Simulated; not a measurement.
I need a composite energy at a relaxed geometry of AlH₅SSi, SMILES [AlH2][S][SiH3]. Use the DFT code, driven from Python. Level of theory (for the species named): B3LYP, def2-SVP basis, multiplicity 1, D3BJ dispersion.

```tsv
atom	x (Å)	y (Å)	z (Å)
Al	-0.7160	1.0629	-1.1766
S	0.2755	-0.9049	-1.3084
Si	0.5781	-0.9560	0.7995
H	-2.2678	1.1842	-0.9534
H	0.0882	2.4477	-1.3135
H	1.3159	-2.1838	1.1607
H	-0.6520	-0.9179	1.5236
H	1.4702	0.2108	1.2122
```

Script `alh5ssi_composite.py`:
```python
"""A composite energy for AlH5SSi: DFT geometry, MP2 basis limit, coupled-cluster correction."""

import dft
import numpy as np

geometry_ang = [
    ("Al", [-0.716, 1.0629, -1.1766]),
    ("S", [0.2755, -0.9049, -1.3084]),
    ("Si", [0.5781, -0.956, 0.7995]),
    ("H", [-2.2678, 1.1842, -0.9534]),
    ("H", [0.0882, 2.4477, -1.3135]),
    ("H", [1.3159, -2.1838, 1.1607]),
    ("H", [-0.652, -0.9179, 1.5236]),
    ("H", [1.4702, 0.2108, 1.2122]),
]
molecule = dft.Crystal.molecule()
for symbol, xyz in geometry_ang:
    molecule = molecule.atom(symbol, xyz)

calculation = (
    molecule.calculation()
    .basis(gaussian="def2-SVP")
    .functional("B3LYP", dispersion="d3bj")
)
symbols = [site.symbol for site in molecule.cartesian_sites]
start = np.array([site.position_ang for site in molecule.cartesian_sites], dtype=float)
summary = calculation.relax(force_tolerance=0.01, max_steps=100).run().report
end = np.array(summary["positions_ang"])
print("final positions (A) and the move of each atom")
for symbol, xyz, old in zip(symbols, end, start):
    print(f"{symbol:2s} {xyz[0]:10.5f} {xyz[1]:10.5f} {xyz[2]:10.5f}   {np.linalg.norm(xyz - old):7.4f}")

minimum = dft.Crystal.molecule()
for symbol, place in zip(symbols, end):
    minimum = minimum.atom(symbol, place.tolist())
at_minimum = minimum.calculation()
# MP2 extrapolated to the basis limit, plus the small-basis difference CCSD(T) - MP2
level = lambda method, basis: at_minimum.basis(gaussian=basis).correlation(method).run().report
small, large, cluster = level("mp2", "cc-pVDZ"), level("mp2", "cc-pVTZ"), level("ccsd_t", "cc-pVDZ")
corr = lambda each: (each["free_energy_ev"] - each["reference_energy_ev"]) / 27.211386246
mp2_limit = (27 * corr(large) - 8 * corr(small)) / 19
pieces = {"HF / cc-pVTZ": large["reference_energy_ev"] / 27.211386246, "MP2 correlation, DZ-TZ limit": mp2_limit, "CCSD(T) - MP2 / cc-pVDZ": corr(cluster) - corr(small)}
for name, value in pieces.items():
    print(f"{name:32s} {value:14.6f} Ha")
print(f"{'sum':32s} {sum(pieces.values()):14.6f} Ha")
print("T1 diagnostic", round(cluster["correlation"]["coupled_cluster"]["t1_diagnostic"], 4))
```

```console
$ python alh5ssi_composite.py
final positions (A) and the move of each atom
Al   -0.59146    1.31493   -1.24163    0.2885
S     0.78691   -0.38831   -1.16842    0.7403
Si    0.53037   -1.06085    0.87628    0.1384
H    -1.41299    1.68910    0.05711    1.4166
H    -0.68219    2.08884   -2.61320    1.5529
H     1.43518   -2.22900    1.05267    0.1672
H    -0.87638   -1.47860    1.13481    0.7183
H     0.90265    0.00689    1.84648    0.8752
HF / cc-pVTZ                        -931.391873 Ha
MP2 correlation, DZ-TZ limit          -0.419033 Ha
CCSD(T) - MP2 / cc-pVDZ               -0.060636 Ha
sum                                 -931.871543 Ha
T1 diagnostic 0.0122
```

Notes:
- Total energies depend on the basis set; only differences at equal settings carry meaning.
- The sum leaves out core correlation, relativity, the Hartree-Fock basis error and zero-point energy; a DZ-TZ extrapolation is rough.
- b3lyp holds the VWN-RPA fit, as in Gaussian; the form of ORCA and Turbomole is b3lyp5.
- Inner cores stay frozen, so this is valence correlation.
- For Al to Cl the sets with a tight d function, cc-pV(X+d)Z, are usual.
- An extrapolation from small basis sets is rough.
- Wall time of the script: 97 s on 1 thread of Arm Neoverse V1 (shared host), peak memory 0.38 GiB.
